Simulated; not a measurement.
Breaking the B1–H2 bond in BH (multiplicity 1 held). Energies count from the point at 1.233 Å.


R- and RO- levels are restricted; in cc, def2 and unpolarised 6-31G sets they are followed outwards from rest. Unrestricted levels (U-) break spin symmetry where that is lower. Active spaces are followed from rest. Full CI gives the lowest state of the spin. Curves can end on different states.

Cores are frozen in the correlated methods.

Programs: an electronic-structure code (Gaussian orbitals). Each number belongs to the level named beside it.

```tsv
level	energy at R = 4.932 Å (kcal/mol)
U-HF/cc-pVTZ	65.61
R-PBE/cc-pVTZ	108.64
R-MP2/cc-pVTZ	___
R-CCSD/cc-pVTZ	90.78
U-CCSD/cc-pVTZ	82.67
R-CCSDT(Q)/cc-pVTZ	83.41
SC-NEVPT2 on CASSCF(4,5)/cc-pVTZ	___
FIC-MRCISD on CASSCF(4,5)/cc-pVTZ	82.62
FCI/cc-pVTZ	83.29
```

At this distance R-CCSD ends too high (90.78 against 83.29 kcal/mol from full CI), which is a failure of CCSD on a closed-shell reference and not the bond's true energy.

Task: Complete the blanks.

Result: 
- R-MP2/cc-pVTZ, energy at R = 4.932 Å (kcal/mol): 115.46
- SC-NEVPT2 on CASSCF(4,5)/cc-pVTZ, energy at R = 4.932 Å (kcal/mol): 79.69

Doubts at one or more of the structures used: a spin-contaminated determinant (U-HF/cc-pVTZ, U-CCSD/cc-pVTZ); a restricted determinant that unrestricted orbitals would lower (R-PBE/cc-pVTZ, R-MP2/cc-pVTZ, R-CCSD/cc-pVTZ, R-CCSDT(Q)/cc-pVTZ); other coupled-cluster roots lie near (R-CCSD/cc-pVTZ, R-CCSDT(Q)/cc-pVTZ); T1 above 0.05 (R-CCSD/cc-pVTZ, U-CCSD/cc-pVTZ, R-CCSDT(Q)/cc-pVTZ).

The program is an electronic-structure code.
